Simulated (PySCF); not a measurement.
Molecule: `CNC(C)=S`, C$_{3}$H$_{7}$NS.

Mapped SMILES: `[CH3:1][NH:2][C:3]([CH3:4])=[S:5]`. Each H is labelled by its parent atom.

Geometry PBE0-D3(BJ)/def2-SVP throughout; GIAO in PySCF 2.14, gas phase, one conformer, non-relativistic; equivalent atoms averaged; functional PBE0.

Question: How do the absolute shieldings σ depend on the basis set? (ppm; last column core-seconds on shared hosts with different chips, so compare them loosely)

Answer: 
```csv
basis set,functions,C3,C1,C4,N2,S5,H(N2),H(C1),H(C4),core-s
STO-3G,36,92.0,201.2,205.5,220.9,51.2,28.22,30.06,30.76,2.5
6-31G,63,3.3,169.6,166.1,128.7,265.5,27.11,29.18,30.07,5.2
pcSseg-0,63,-19.6,160.1,156.2,116.6,200.0,27.90,29.31,30.19,4.6
6-31G*,88,2.5,164.0,162.3,127.7,269.5,26.65,28.77,29.74,6.9
def2-SVP,109,-3.0,164.8,162.8,128.4,262.6,26.04,28.15,29.16,8
cc-pVDZ,109,-1.7,166.5,164.4,126.9,278.1,25.92,28.01,29.10,8.8
pcSseg-1,127,-21.6,152.7,150.4,108.6,188.6,25.74,27.86,28.94,11
aug-cc-pVDZ,182,-5.4,165.8,162.5,127.0,278.7,25.31,27.81,28.85,18
"6-311+G(2d,p)",185,-17.8,156.1,153.5,111.1,192.9,25.71,28.07,29.06,20
def2-TZVP,203,-20.5,155.3,152.9,112.0,171.0,25.63,28.06,29.05,24
cc-pVTZ,252,-18.1,156.4,154.0,111.9,236.0,25.31,27.86,28.87,27
IGLO-III,254,-27.5,152.2,149.7,107.6,187.6,25.41,27.88,28.90,26
pcSseg-2,285,-29.9,151.9,149.5,106.0,189.3,25.10,27.79,28.79,44
```

Question: Which nucleus moves most, in ppm?

Answer: S5 (thione sulfur): from 51.2 ppm with STO-3G to 278.7 ppm with aug-cc-pVDZ. The smallest spread is 1.97 ppm, at H(C4). Proton shifts span only some 12 ppm, so a few tenths of a ppm matter as much there as several ppm in carbon.

Question: Taking the largest basis, pcSseg-2 (285 functions), as the yardstick, rank the others by their worst heavy-atom deviation.

Answer: IGLO-III 2.4 ppm (254 functions), pcSseg-1 8.3 ppm (127 functions), pcSseg-0 10.7 ppm (63 functions), 6-311+G(2d,p) 12.1 ppm (185 functions), def2-TZVP 18.3 ppm (203 functions), cc-pVTZ 46.7 ppm (252 functions), def2-SVP 73.2 ppm (109 functions), 6-31G 76.2 ppm (63 functions), 6-31G* 80.1 ppm (88 functions), cc-pVDZ 88.7 ppm (109 functions), aug-cc-pVDZ 89.4 ppm (182 functions), STO-3G 138.2 ppm (36 functions).

A small basis that lands close on one nucleus may do so by chance; judge by the trend and by all nuclei.
